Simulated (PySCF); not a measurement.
EPR parameters of C6H9

Species: C₆H₉ (doublet state).
Z-matrix (Å and degrees, GFN2-xTB geometry), rows numbered from 1:
```
C 
C   1  1.3234
C   2  1.4695  1  124.13
C   3  1.4734  2  122.03  1  -150.77
C   4  1.4548  3   63.58  2  -104.59
C   5  1.5120  3  121.52  4   110.53
H   1  1.0762  2  121.94  3   179.92
H   1  1.0779  2  121.74  3     0.29
H   2  1.0822  1  120.52  3   179.65
H   3  1.0896  2  113.22  1    -2.02
H   4  1.0710  3  128.31  5  -120.92
H   5  1.0860  3  113.62  4  -109.02
H   6  1.0890  5  110.41  3  -158.64
H   6  1.0879  5  110.62  3   -38.53
H   6  1.0893  5  110.24  3    81.69
```

The hyperfine couplings belong to this conformer and change with its torsions.

Identity: `C=C[C@@H]1[CH][C@H]1C` [radical].

Level of theory: UKS B3LYP, pcH-1 on C H, non-relativistic, mean-field spin-orbit, GIAO in PySCF 2.14.0. One conformer (not necessarily the lowest) at the GFN2-xTB geometry, without solvent, vibrations or thermal averaging. A GFN2-xTB geometry isn't a minimum of the functional, and hyperfine couplings can be far from their values at a DFT geometry. Stability of the SCF solution: not tested.

| Quantity | Value |
| --- | --- |
| g1, g2, g3 | 2.00218, 2.00276, 2.00305 |
| g_iso | 2.00266 |
| Form of g | rhombic: the two nearest values differ by 33 % of g3 − g1 |
| ⟨S²⟩ | 0.7531 (exact 0.7500) |
| α and β electrons | 23, 22 |
| HOMO–LUMO gap, α and β orbitals | 6.22, 4.56 eV |
| Basis functions | 240 |

Isotropic coupling and dipolar principal values T1 to T3, in MHz:

```
atom  isotope  a_iso     T1     T2     T3  Mulliken spin population
  C1      13C   -0.3   -2.2    0.0    2.2                     -0.01
  C2      13C   40.4   -3.5   -2.3    5.9                      0.03
  C3      13C  -17.7   -5.5   -1.1    6.7                     -0.01
  C4      13C  289.5  -74.4  -70.7  145.1                      0.96
  C5      13C  -17.1   -5.4   -0.8    6.2                     -0.03
  C6      13C   21.7   -2.8   -2.8    5.6                      0.02
  H7       1H    2.0   -1.1   -0.6    1.7                      0.00
  H8       1H    0.3   -1.4   -1.2    2.5                      0.00
  H9       1H   -2.3   -4.4   -2.4    6.8                      0.00
 H10       1H   42.7   -6.1   -1.7    7.8                      0.02
 H11       1H  -11.7  -33.2   -4.1   37.3                     -0.02
 H12       1H   82.2   -6.7   -4.0   10.7                      0.03
 H13       1H    1.6   -2.8   -2.0    4.9                      0.00
 H14       1H   -2.2   -3.8   -2.1    5.9                      0.00
 H15       1H   15.5   -2.4   -1.1    3.5                      0.01
```

The largest Mulliken spin population is on C4 (+0.96). The angles at C4 add up to 321.5°, so it is pyramidal.

Axes: g3 points within 11° of the C4–H11 bond.

Under fast tumbling the dipolar parts average out, and these isotropic splittings remain: 1 × 1H (H12, I = 1/2, 2 lines) with 2.93 mT, 1 × 1H (H10, I = 1/2, 2 lines) with 1.52 mT, 1 × 1H (H11, I = 1/2, 2 lines) with 0.42 mT, 3 × 1H (H13/H14/H15, I = 1/2, 4 lines) with 0.18 mT, 1 × 1H (H9, I = 1/2, 2 lines) with 0.08 mT and 1 × 1H (H7, I = 1/2, 2 lines) with 0.07 mT.

Means are taken over nuclei equivalent by connectivity, which assumes that they swap fast. The three 1H nuclei of mean +5.0 MHz run from -2.2 to 15.5 MHz in the frozen geometry.

The 13C coupling of C4 (289.5 MHz) shows only in satellite lines or after enrichment, since that isotope makes up about 1.07 % of natural carbon.

β density exceeds α density at some nuclei, such as C3 (-0.0158), C5 (-0.0152) and H11 (-0.0026), spin density in bohr⁻³. In a single determinant that takes different orbitals for the two spins, that is spin polarisation.

On an Arm Neoverse V2 with one thread, shared host with 96 logical CPUs at a one-minute load of 67, this took 46 s wall (with the writing of density and orbital grids) and 0.86 GiB of memory at its peak.
